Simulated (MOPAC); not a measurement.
**PM6-D3H4 run of CHO+ (SMILES C#[O+])**

Wanted: a structure relaxation of CHO+. 

The calculation is run with MOPAC 23.2.5.

14 further runs of the same task are left out: 14 set aside as unsound or not needed.

## 1. The molecule

CHO+ has 3 atoms, charge +1, and is taken as a singlet. SMILES: `C#[O+]`. All atoms were displaced at random from a relaxed shape. The run starts from this shape.

Bond lengths: C1–O2 1.092 Å, C1–H3 1.088 Å. Angles: O2–C1–H3 178.0°.

## 2. A structure relaxation at PM6-D3H4

File calc.mop:

```
CHARGE=1 GNORM=0.01 GRADIENTS DISP SINGLET MULLIK CYCLES=300 PM6-D3H4 AUX(PRECISION=6) THREADS=1
CHO

C     -0.000631 +1    -0.007769 +1    -0.002516 +1
O      0.143680 +1     1.049676 +1     0.226901 +1
H     -0.167658 +1    -1.064300 +1    -0.201355 +1
```

Run with:

```console
$ mopac calc.mop
```

calc.out:

```text
MOPAC v23.2.5
PM6-D3H4 CALCULATION RESULTS
[...]
 *  GNORM      - EXIT WHEN GRADIENT NORM DROPS BELOW 0.010
[...]
           Empirical Formula: C H O  =     3 atoms
      MOLECULAR POINT GROUP   :   C2v
[...]
 CYCLE:     1 TIME:   0.000 TIME LEFT:  2.00D  GRAD.:   132.664 HEAT:  183.9255
[...]
 CYCLE:    17 TIME:   0.000 TIME LEFT:  2.00D  GRAD.:     0.036 HEAT:  182.4715
[...]
     SCF FIELD WAS ACHIEVED
[...]
                              SUM =        182.47151 KCAL/MOL = FINAL HEAT OF FORMATION
          TOTAL ENERGY            =       -417.91544 EV
          ELECTRONIC ENERGY       =       -725.84603 EV
          CORE-CORE REPULSION     =        307.93059 EV
          COSMO AREA              =         58.63 SQUARE ANGSTROMS
          COSMO VOLUME            =         40.87 CUBIC ANGSTROMS
          GRADIENT NORM           =          0.03570          =       0.02061 PER ATOM
          IONIZATION POTENTIAL    =         23.929792 EV
          HOMO LUMO ENERGIES (EV) =        -23.930 -7.746
          NO. OF FILLED LEVELS    =          5
          MOLECULAR WEIGHT        =         29.0183         POINT GROUP:  C*v
[...]
                             CARTESIAN COORDINATES
   1    C       -0.008146615    -0.022273699     0.001700581
   2    O        0.148276980     1.065822325     0.227220538
   3    H       -0.160028867    -1.078559101    -0.217184082
           Empirical Formula: C H O  =     3 atoms
      MOLECULAR POINT GROUP   :   C*v
[...]
              NET ATOMIC CHARGES AND DIPOLE CONTRIBUTIONS
  ATOM NO.   TYPE          CHARGE      No. of ELECS.   s-Pop       p-Pop
    1          C           0.481800        3.5182     1.24837     2.26983
    2          O           0.205543        5.7945     1.83989     3.95457
    3          H           0.312657        0.6873     0.68734
 DIPOLE           X         Y         Z       TOTAL
 POINT-CHG.    -0.463    -3.217    -0.667     3.318
 HYBRID         0.057     0.396     0.082     0.408
 SUM           -0.406    -2.822    -0.585     2.910
[...]
 * JOB ENDED NORMALLY *
[...]
```

It took 0.06 s on 1 thread of Arm Neoverse N1, shared host.

The path in brief:

```tsv
step	energy from the first frame kept (eV)	largest force (eV/Å)
0	0.0000	4.1248
1	-0.0563	0.9423
2	-0.0624	0.1205
3	-0.0629	0.0532
4	-0.0630	0.0196
5	-0.0631	0.0049
6	-0.0631	0.0012
7	-0.0631	0.0012
8	-0.0631	0.0012
9	-0.0631	0.0012
10	-0.0631	0.0012
11	-0.0631	0.0012
12	-0.0631	0.0012
13	-0.0631	0.0033
14	-0.0631	0.0012
15	-0.0631	0.0012
16	-0.0631	0.0012
```

After the run. Bond lengths: C1–O2 1.122 Å, C1–H3 1.089 Å. Angles: O2–C1–H3 180.0°.

## 3. Outcome

At PM6-D3H4:

| quantity | value |
| --- | --- |
| total energy at the end | -15.35811 Eh |
| HOMO energy | -23.93 eV |
| LUMO energy | -7.75 eV |
| HOMO–LUMO gap | 16.18 eV |
| dispersion energy | -0.02 kJ/mol |
| heat of formation | 182.5 kcal/mol |

At the final geometry: Bond lengths: C1–O2 1.122 Å, C1–H3 1.089 Å. Angles: O2–C1–H3 180.0°. The optimisation took 16 steps and changed the energy by -0.063 eV.
